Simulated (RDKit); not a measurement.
**C3H4FN (SMILES CC1(F)C=N1): levels of theory compared**

Wanted: a comparison of 3 runs (MMFF94, UFF, extended Hückel) of C3H4FN. Input form: a Python script.

The calculation is run with RDKit 2026.09.1.

2 further runs of the same task are left out: 2 set aside as unsound or not needed.

## (1) The structure to begin with

C3H4FN has 9 atoms, charge 0, and is taken as a singlet. SMILES: `CC1(F)C=N1`. Geometry: relaxed at GFN2-xTB.

Bond lengths: C1–C2 1.500 Å, C2–F3 1.379 Å, C2–C4 1.442 Å, C2–N5 1.473 Å, C4–N5 1.263 Å, C1–H6 1.089 Å, C1–H7 1.088 Å, C1–H8 1.086 Å, C4–H9 1.063 Å. Some angles: C1–C2–F3 112.0°, C1–C2–C4 126.3°, C1–C2–N5 122.7°, F3–C2–C4 116.5°, F3–C2–N5 115.1°, C4–C2–N5 51.3°, C2–C4–N5 65.6°, C2–N5–C4 63.0°, C2–C1–H6 109.7°, C2–C1–H7 109.7°.

## (2) The energy at MMFF94 (run 1)

File mol.xyz:

```xyz
9

C      0.970190    -0.021860     0.586270
C     -0.101840     0.186640    -0.442390
F      0.418730     0.298740    -1.714460
C     -1.474590    -0.243860    -0.344930
N     -1.304930     0.997710    -0.186300
H      1.543270    -0.915050     0.343580
H      1.643170     0.833410     0.594110
H      0.521200    -0.132070     1.569310
H     -2.215200    -1.003660    -0.405190
```

File job.py:

```python
import json
import numpy as np
from rdkit import Chem
from rdkit.Chem import AllChem
from rdkit.Chem import rdDetermineBonds

m = Chem.MolFromXYZFile("mol.xyz")
rdDetermineBonds.DetermineBonds(m, charge=0)
print("perceived SMILES:", Chem.MolToSmiles(Chem.RemoveHs(m)))
symbols = [a.GetSymbol() for a in m.GetAtoms()]
start = m.GetConformer().GetPositions().copy()

props = AllChem.MMFFGetMoleculeProperties(m, mmffVariant="MMFF94")
ff = AllChem.MMFFGetMoleculeForceField(m, props)
e = ff.CalcEnergy()
g = np.array(ff.CalcGrad()).reshape(-1, 3)
print(f"MMFF94 energy {e:.5f} kcal/mol, gradient norm {np.linalg.norm(g):.4f} kcal/mol/angstrom")
print("atom  type  charge   gradient")
for i, a in enumerate(symbols):
    print(f"{a:<2}{i + 1:<3} {props.GetMMFFAtomType(i):4d} {props.GetMMFFPartialCharge(i):8.4f}  " + " ".join(f"{c:9.4f}" for c in g[i]))
names = ["Bond", "Angle", "StretchBend", "Oop", "Torsion", "VdW", "Ele"]
terms = []
for name in names:
    for other in names:
        getattr(props, f"SetMMFF{other}Term")(other == name)
    terms.append(AllChem.MMFFGetMoleculeForceField(m, props).CalcEnergy())
    print(f"{name:<12} {terms[-1]:11.5f} kcal/mol")
json.dump(dict(symbols=symbols, start=start.tolist(), energy=e, gradient=g.tolist(), charges_other=[props.GetMMFFPartialCharge(i) for i in range(len(symbols))], atom_types=[str(props.GetMMFFAtomType(i)) for i in range(len(symbols))], energy_term_names=names, energy_terms=terms), open("results.json", "w"))
```

Started as:

```console
python job.py
```

The log of the run:

```text
perceived SMILES: C[C@@]1(F)C=N1
MMFF94 energy 23.51363 kcal/mol, gradient norm 78.3208 kcal/mol/angstrom
atom  type  charge   gradient
C 1      1   0.0950    25.4777   -4.8890    0.1518
C 2     22   0.3477    -9.8720   30.2341    9.4232
F 3     11  -0.2317     1.9987   -0.6131   13.2894
C 4      3   0.3900   -24.1874  -51.4423   -3.3942
N 5      9  -0.6610    11.0084    0.5844  -12.4015
H 6      5   0.0000    -1.6948    3.0944   -0.7171
H 7      5   0.0000    -2.4451   -2.6869   -0.9043
H 8      5   0.0000    -0.8579    1.3622   -6.1608
H 9      5   0.0600     0.5723   24.3563    0.7135
Bond             1.47623 kcal/mol
Angle           23.71344 kcal/mol
StretchBend     -2.21081 kcal/mol
Oop              0.07527 kcal/mol
Torsion          0.70497 kcal/mol
VdW              0.41194 kcal/mol
Ele             -0.65742 kcal/mol
```

Run time: 0.2 s. Hardware: 1 thread of Intel Xeon Platinum 8488C (Sapphire Rapids), shared host.

## (3) The energy at UFF (run 2)

mol.xyz is that of step 2.

File run.py:

```python
# UFF energy with RDKit
import json
import numpy as np
from rdkit import Chem
from rdkit.Chem import AllChem
from rdkit.Chem import rdDetermineBonds

molecule = Chem.MolFromXYZFile("mol.xyz")
rdDetermineBonds.DetermineBonds(molecule, charge=0)
print("perceived SMILES:", Chem.MolToSmiles(Chem.RemoveHs(molecule)))
symbols = [a.GetSymbol() for a in molecule.GetAtoms()]
start = molecule.GetConformer().GetPositions().copy()

ff = AllChem.UFFGetMoleculeForceField(molecule)
e = ff.CalcEnergy()
g = np.array(ff.CalcGrad()).reshape(-1, 3)
print(f"UFF energy {e:.5f} kcal/mol, gradient norm {np.linalg.norm(g):.4f} kcal/mol/angstrom")
json.dump(dict(symbols=symbols, start=start.tolist(), energy=e, gradient=g.tolist()), open("results.json", "w"))
```

Started as:

```console
python run.py
```

The log of the run:

```text
perceived SMILES: C[C@@]1(F)C=N1
UFF energy 201.69115 kcal/mol, gradient norm 550.4034 kcal/mol/angstrom
```

Wall time 0.18 s (1 thread of Intel Xeon Platinum 8488C (Sapphire Rapids), shared host).

## (4) The charge distribution at extended Hückel (run 3)

mol.xyz is that of step 3.

File run.py:

```python
import json
import numpy as np
from rdkit import Chem
from rdkit.Chem import AllChem
from rdkit.Chem import rdDetermineBonds
from rdkit.Chem import rdEHTTools

molecule = Chem.MolFromXYZFile("mol.xyz")
symbols = [a.GetSymbol() for a in molecule.GetAtoms()]
start = molecule.GetConformer().GetPositions().copy()

ok, res = rdEHTTools.RunMol(molecule, keepOverlapAndHamiltonianMatrices=True)
if not ok:
    raise RuntimeError("the extended Hueckel run failed")
eps = np.array(res.GetOrbitalEnergies())
nel = res.numElectrons
homo = (nel + 1) // 2 - 1
print(f"{res.numOrbitals} orbitals, {nel} valence electrons, sum of one-electron energies {res.totalEnergy:.4f} eV")
for i in range(max(0, homo - 5), min(len(eps), homo + 6)):
    print(f"{i + 1:4d} {eps[i]:10.4f} eV", "(HOMO)" if i == homo else "(LUMO)" if i == homo + 1 else "")
q = np.array(res.GetAtomicCharges())
print("Mulliken charges:", " ".join(f"{a}{i + 1}={c:+.3f}" for i, (a, c) in enumerate(zip(symbols, q))))
op = res.GetReducedOverlapPopulationMatrix()
pairs = [(k, i, op[i * (i + 1) // 2 + k]) for i in range(len(symbols)) for k in range(i) if abs(op[i * (i + 1) // 2 + k]) > 0.1]
print("reduced overlap populations above 0.1")
for k, i, p in pairs:
    print(f"  {symbols[k]}{k + 1}-{symbols[i]}{i + 1} {p:7.3f}")
json.dump(dict(symbols=symbols, start=start.tolist(), energy=res.totalEnergy * 23.060548, homo=eps[homo], lumo=eps[homo + 1] if homo + 1 < len(eps) else None, orbital_energies=eps.round(4).tolist(), charges_mulliken=q.tolist(), bond_orders=[[k + 1, i + 1, round(p, 4)] for k, i, p in pairs], nel=nel), open("results.json", "w"))
```

Started as:

```console
python run.py
```

The log of the run:

```text
24 orbitals, 28 valence electrons, sum of one-electron energies -554.5522 eV
   9   -15.6448 eV
  10   -15.4657 eV
  11   -14.7085 eV
  12   -14.4693 eV
  13   -13.7423 eV
  14   -12.2239 eV (HOMO)
  15    -9.0578 eV (LUMO)
  16    -3.5411 eV
  17     4.3395 eV
  18     5.7495 eV
  19     6.7603 eV
Mulliken charges: C1=-0.095 C2=+0.933 F3=-0.594 C4=+0.554 N5=-0.971 H6=+0.031 H7=+0.027 H8=+0.028 H9=+0.087
reduced overlap populations above 0.1
  C1-C2   0.798
  C2-F3   0.469
  C2-C4   0.682
  C2-N5   0.496
  C4-N5   1.069
  C1-H6   0.785
  C1-H7   0.784
  C1-H8   0.790
  C4-H9   0.785
```

It took 0.24 s on 1 thread of Intel Xeon Platinum 8488C (Sapphire Rapids), shared host.

Atomic charges (e):

| atom | Mulliken |
| --- | --- |
| C1 | -0.095 |
| C2 | +0.933 |
| F3 | -0.594 |
| C4 | +0.554 |
| N5 | -0.971 |
| H6 | +0.031 |
| H7 | +0.027 |
| H8 | +0.028 |
| H9 | +0.087 |

## (5) The series

| run | level | task | energy (Eh) | largest force (eV/Å) | wall time |
| --- | --- | --- | --- | --- | --- |
| 1 | MMFF94 | energy | 0.037471 | 2.469 | 0.2 s |
| 2 | UFF | energy | 0.321415 | 15.603 | 0.18 s |
| 3 | extended Hückel | properties | -20.379418 | – | 0.24 s |

## (6) What came out

```
                      quantity         value
run 3: sum of orbital energies  -20.37942 Eh
            run 3: HOMO energy     -12.22 eV
            run 3: LUMO energy      -9.06 eV
          run 3: HOMO–LUMO gap       3.17 eV
```

What this shows: Force-field and semi-empirical energies have zeros of their own, so their totals don't compare. All runs together took 0.62 s, the longest 0.24 s.
